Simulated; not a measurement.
`CN(C)CF` + `N=CO` → `N=COCF` + `CNC`  (substitution at a C–N bond)

Program: an electronic-structure code. Geometries: PBE0-D4/def2-TZVP. ΔE: electronic, gas phase. CCSD(T)/CBS adds triple-zeta CCSD(T) − MP2 to the extrapolated MP2 energy (def2 sets, frozen cores). This one scheme is used for every species. Functionals use def2-TZVPP. One conformer a species, not always the lowest.

CCSD(T)/CBS gives +65.4 kJ/mol.

Question: Another level gave +65.2 kJ/mol. Which?
A. HF/def2-TZVPP
B. revPBE/def2-TZVPP
C. LDA (SPW92)/def2-TZVPP
D. CAM-B3LYP-D4/def2-TZVPP

Answer: D. CAM-B3LYP-D4 65.2, HF/def2-TZVPP 52.8, LDA (SPW92) 72.0, revPBE 60.6 kJ/mol.

Question: What do rigid-rotor, harmonic-oscillator terms from PBE0-D4/def2-TZVP frequencies (298.15 K, 1 bar) make of the CCSD(T)/CBS value? (Estimate.)

Answer: Computed: ΔZPE = -0.5 kJ/mol, ΔH = +65.4 kJ/mol, ΔS = 9 J/(mol·K), ΔG = +62.7 kJ/mol.

Largest T1 diagnostic among the species: 0.014.

In def2-TZVPP, CCSD(T) changes the Hartree–Fock value by +10.6 kJ/mol (the triples alone add +1.2 kJ/mol) and MP2 changes it by +16.1 kJ/mol. Leaving LDA and LC-ωPBE aside and taking each functional with its dispersion term where it has one, the values, not all of them listed here, spread over 4.8 kJ/mol, from B97M-V to revPBE-D4. LDA lies +8.0 kJ/mol from PBE without D4.

CCSD(T)/CBS has its own doubt, a few kJ/mol and more with outer-core shells, so smaller differences from it don't rank the levels.

Wall times of runs on species here (6 to 13 atoms): revPBE-D4/def2-TZVPP single point (4 runs), 0.75 to 2.2 s each; LC-wPBE/def2-TZVPP single point (3 runs), 0.9 to 2.9 s each; B97M-V/def2-TZVPP single point (4 runs), 3.3 to 11 s each; PBE0-D4/def2-TZVP vibrational analysis (4 runs), 23 s to 2.2 min each. They ran on 2 to 4 threads of Arm Neoverse V1 or Arm Neoverse V2 (where recorded). Some hosts were shared, so the times are rough. The program was a development build.
